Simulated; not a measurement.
input.yaml

```yaml
crystal:
  periodic: [false, false, false]
  atoms:
    - { symbol: B, position_ang: [-0.309547, -0.370974, -0.091865] }
    - { symbol: "N", position_ang: [0.522008, 0.6629, -0.021302] }
    - { symbol: H, position_ang: [-0.362638, -1.138376, 0.842686] }
    - { symbol: H, position_ang: [-1.00154, -0.554222, -1.059247] }
    - { symbol: H, position_ang: [1.201517, 1.326872, 0.288227] }
magnetization:
  spin_polarized: true
  initial_magnetization: 1
basis:
  gaussian: { orbitals: def2-TZVP }
hamiltonian:
  xc: pbe0
  dispersion: d4
neb:
  order_check: false
  images: 9
  f_tol: 0.03
  max_iterations: 60
  final_atoms:
    - { symbol: B, position_ang: [-0.4118147, -0.78841056, 0.28720077] }
    - { symbol: "N", position_ang: [0.04810519, 0.31722566, -0.38575796] }
    - { symbol: H, position_ang: [-0.05352777, -1.13115582, 1.37480757] }
    - { symbol: H, position_ang: [-0.27592229, 0.57741654, -1.30284392] }
    - { symbol: H, position_ang: [0.74295957, 0.95112419, -0.01490746] }
  initial_path:
    images:
      - { positions_ang: [[-0.309547, -0.370974, -0.091865], [0.522008, 0.6629, -0.021302], [-0.362638, -1.138376, 0.842686], [-1.00154, -0.554222, -1.059247], [1.201517, 1.326872, 0.288227]] }
      - { positions_ang: [[-0.33995746, -0.39874846, -0.04314558], [0.51716327, 0.62532713, -0.11042391], [-0.33394514, -1.14373997, 0.88629291], [-0.91866847, -0.44180308, -1.0585966], [1.1252078, 1.28516438, 0.28437217]] }
      - { positions_ang: [[-0.37036792, -0.42652292, 0.00557385], [0.51231853, 0.58775425, -0.19954581], [-0.30525228, -1.14910394, 0.92989981], [-0.83579693, -0.32938415, -1.05794619], [1.04889859, 1.24345676, 0.28051735]] }
      - { positions_ang: [[-0.40077837, -0.45429738, 0.05429327], [0.5074738, 0.55018138, -0.28866772], [-0.27655941, -1.15446791, 0.97350672], [-0.7529254, -0.21696523, -1.05729579], [0.97258939, 1.20174914, 0.27666252]] }
      - { positions_ang: [[-0.43118883, -0.48207185, 0.10301269], [0.50262907, 0.5126085, -0.37778963], [-0.24786655, -1.15983188, 1.01711362], [-0.67005387, -0.10454631, -1.05664539], [0.89628019, 1.16004153, 0.2728077]] }
      - { positions_ang: [[-0.46159929, -0.50984631, 0.15173212], [0.49778433, 0.47503563, -0.46691153], [-0.21917369, -1.16519585, 1.06072053], [-0.58718234, 0.00787262, -1.05599499], [0.81997098, 1.11833391, 0.26895287]] }
      - { positions_ang: [[-0.45164237, -0.56555916, 0.17882585], [0.4078485, 0.44347363, -0.45068082], [-0.18604451, -1.15838784, 1.12353794], [-0.52493033, 0.1217814, -1.10536477], [0.8045687, 1.08489196, 0.21218081]] }
      - { positions_ang: [[-0.44168545, -0.62127201, 0.20591958], [0.31791268, 0.41191164, -0.43445011], [-0.15291532, -1.15157984, 1.18635535], [-0.46267832, 0.23569019, -1.15473456], [0.78916642, 1.05145002, 0.15540874]] }
      - { positions_ang: [[-0.43172854, -0.67698486, 0.23301331], [0.22797685, 0.38034965, -0.41821939], [-0.11978614, -1.14477183, 1.24917276], [-0.40042631, 0.34959897, -1.20410435], [0.77376413, 1.01800807, 0.09863667]] }
      - { positions_ang: [[-0.42177162, -0.73269771, 0.26010704], [0.13804102, 0.34878765, -0.40198868], [-0.08665695, -1.13796383, 1.31199017], [-0.3381743, 0.46350776, -1.25347413], [0.75836185, 0.98456613, 0.04186461]] }
      - { positions_ang: [[-0.4118147, -0.78841056, 0.28720077], [0.04810519, 0.31722566, -0.38575796], [-0.05352777, -1.13115582, 1.37480757], [-0.27592229, 0.57741654, -1.30284392], [0.74295957, 0.95112419, -0.01490746]] }
```

Launched with:

```bash
$ dft run input.yaml --threads 2 --pin off --max-ram 3072MiB --backend cpu --events-out ev --progress --plain --runs-dir out
```

Hardware: 2 threads of AMD EPYC 7R13 Processor (Zen 3) (shared host).

Question: Roughly how long does this run take, and how much memory?

Answer: 110 s, with a peak of 0.16 GiB, for 16 band iterations.
